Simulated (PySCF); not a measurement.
Isomers of C4H8O2.

All values: PBE0/pcSseg-1 (PySCF) at GFN2-xTB geometries, gas phase, one conformer each. Dipoles and anisotropies that the point group forbids are given as zero.

(1) Rank by the lowest Hirshfeld charge on any atom, lowest value first.
A. `[CH3:1][CH2:2][C:3](=[O:4])[O:5][CH3:6]` with C1–C2–C3–O4 0°, C2–C3–O5–C6 180°
B. `[CH3:1][CH:2]1[O:3][CH2:4][CH2:5][O:6]1` with C1–C2–O3–C4 104°, C2–O3–C4–C5 30°, O3–C4–C5–O6 -33°, C4–C5–O6–C2 23° (2-methyl-1,3-dioxolane)
C. `[CH3:1][CH2:2][CH2:3][C:4](=[O:5])[OH:6]` with C1–C2–C3–C4 180°, C2–C3–C4–O5 0°, C3–C4–O6–H 180°
D. `[CH3:1][CH2:2][O:3][CH2:4][CH:5]=[O:6]` with C1–C2–O3–C4 178°, C2–O3–C4–C5 -75°, O3–C4–C5–O6 162°

(2) Rank by HOMO–LUMO gap, highest first.
A. `[CH3:1][CH2:2][O:3][CH2:4][CH:5]=[O:6]` with C1–C2–O3–C4 178°, C2–O3–C4–C5 -75°, O3–C4–C5–O6 162° (ethoxyacetaldehyde)
B. `[CH2:1]1[CH2:2][O:3][CH2:4][O:5][CH2:6]1` with C6–C1–C2–O3 53°, C1–C2–O3–C4 -57°, C2–O3–C4–O5 60°, O3–C4–O5–C6 -60°
C. `[CH2:1]1[CH2:2][O:3][CH2:4][CH2:5][O:6]1` with O6–C1–C2–O3 -57°, C1–C2–O3–C4 57°, C2–O3–C4–C5 -57°, O3–C4–C5–O6 57°
D. `[CH3:1][O:2][CH2:3][C:4]([CH3:5])=[O:6]` with C1–O2–C3–C4 179°, O2–C3–C4–C5 9° (methoxyacetone)
E. `[OH:1][CH2:2][C@@H:3]1[CH2:4][CH2:5][O:6]1` with H–O1–C2–C3 49°, O1–C2–C3–C4 53°
F. `[CH3:1][CH2:2][CH2:3][C:4](=[O:5])[OH:6]` with C1–C2–C3–C4 180°, C2–C3–C4–O5 0°, C3–C4–O6–H 180°

(3) Rank by dipole moment, highest first.
A. `[OH:1][CH2:2][C@@H:3]1[CH2:4][CH2:5][O:6]1` with H–O1–C2–C3 49°, O1–C2–C3–C4 53°
B. `[CH3:1][CH:2]1[O:3][CH2:4][CH2:5][O:6]1` with C1–C2–O3–C4 104°, C2–O3–C4–C5 30°, O3–C4–C5–O6 -33°, C4–C5–O6–C2 23°
C. `[CH2:1]1[CH2:2][O:3][CH2:4][CH2:5][O:6]1` with O6–C1–C2–O3 -57°, C1–C2–O3–C4 57°, C2–O3–C4–C5 -57°, O3–C4–C5–O6 57°
D. `[CH3:1][CH2:2][CH2:3][C:4](=[O:5])[OH:6]` with C1–C2–C3–C4 180°, C2–C3–C4–O5 0°, C3–C4–O6–H 180°
E. `[CH3:1][O:2][CH2:3][C:4]([CH3:5])=[O:6]` with C1–O2–C3–C4 179°, O2–C3–C4–C5 9° (methoxyacetone)
F. `[CH3:1][CH2:2][O:3][CH2:4][CH:5]=[O:6]` with C1–C2–O3–C4 178°, C2–O3–C4–C5 -75°, O3–C4–C5–O6 162° (ethoxyacetaldehyde)

## Answers

(1) C (-0.268 e), A (-0.253 e), D (-0.224 e), B (-0.155 e).

(2) B (9.21 eV), E (8.84 eV), C (8.59 eV), F (8.45 eV), D (6.92 eV), A (6.37 eV).

(3) E (3.06 D), F (2.20 D), A (1.83 D), D (1.56 D), B (1.20 D), C (0.00 D).

All values together:

| SMILES | μ (D) | HOMO (eV) | LUMO (eV) | lowest IAO charge (e) | highest IAO charge (e) | lowest Hirshfeld charge (e) | highest Hirshfeld charge (e) |
| --- | --- | --- | --- | --- | --- | --- | --- |
| OC[C@@H]1CCO1 | 1.83 | -7.37 | 1.47 | -0.552 (O) | +0.348 (H) | -0.230 (O) | +0.150 (H) |
| CCOCC=O | 2.20 | -7.28 | -0.91 | -0.423 (C) | +0.252 (C) | -0.224 (O) | +0.129 (C) |
| CCCC(=O)O | 1.56 | -8.06 | 0.40 | -0.489 (O) | +0.536 (C) | -0.268 (O) | +0.218 (C) |
| CC(C)C(=O)O | 1.66 | -7.97 | 0.37 | -0.484 (O) | +0.533 (C) | -0.271 (O) | +0.219 (C) |
| CC1OCCO1 | 1.20 | -7.24 | 1.50 | -0.443 (C) | +0.275 (C) | -0.155 (O) | +0.112 (C) |
| COCC(C)=O | 3.06 | -7.27 | -0.35 | -0.480 (C) | +0.401 (C) | -0.244 (O) | +0.172 (C) |
| CCC(=O)OC | 1.75 | -7.97 | 0.48 | -0.465 (O) | +0.521 (C) | -0.253 (O) | +0.217 (C) |
| C1COCCO1 | 0.00 | -6.86 | 1.73 | -0.399 (O) | +0.153 (H) | -0.153 (O) | +0.051 (H) |
| C1COCOC1 | 2.07 | -7.65 | 1.56 | -0.400 (O) | +0.167 (H) | -0.154 (O) | +0.063 (C) |

Conformers: `[OH:1][CH2:2][C@@H:3]1[CH2:4][CH2:5][O:6]1` with H–O1–C2–C3 49°, O1–C2–C3–C4 53°; `[CH3:1][CH2:2][O:3][CH2:4][CH:5]=[O:6]` with C1–C2–O3–C4 178°, C2–O3–C4–C5 -75°, O3–C4–C5–O6 162°; `[CH3:1][CH2:2][CH2:3][C:4](=[O:5])[OH:6]` with C1–C2–C3–C4 180°, C2–C3–C4–O5 0°, C3–C4–O6–H 180°; `[CH3:1][CH:2]([CH3:3])[C:4](=[O:5])[OH:6]` with C1–C2–C4–O5 34°, C2–C4–O6–H -178°; `[CH3:1][CH:2]1[O:3][CH2:4][CH2:5][O:6]1` with C1–C2–O3–C4 104°, C2–O3–C4–C5 30°, O3–C4–C5–O6 -33°, C4–C5–O6–C2 23°; `[CH3:1][O:2][CH2:3][C:4]([CH3:5])=[O:6]` with C1–O2–C3–C4 179°, O2–C3–C4–C5 9°; `[CH3:1][CH2:2][C:3](=[O:4])[O:5][CH3:6]` with C1–C2–C3–O4 0°, C2–C3–O5–C6 180°; `[CH2:1]1[CH2:2][O:3][CH2:4][CH2:5][O:6]1` with O6–C1–C2–O3 -57°, C1–C2–O3–C4 57°, C2–O3–C4–C5 -57°, O3–C4–C5–O6 57°; `[CH2:1]1[CH2:2][O:3][CH2:4][O:5][CH2:6]1` with C6–C1–C2–O3 53°, C1–C2–O3–C4 -57°, C2–O3–C4–O5 60°, O3–C4–O5–C6 -60°.

Run times: 9 timed runs behind this (PBE0/pcSseg-1 NMR shielding; inputs of 14 atoms) took 8.8 to 29 s of wall time each (median 13 s), on one thread of various Arm Neoverse and Intel Xeon processors (where recorded). Some hosts were shared, so the times are rough.
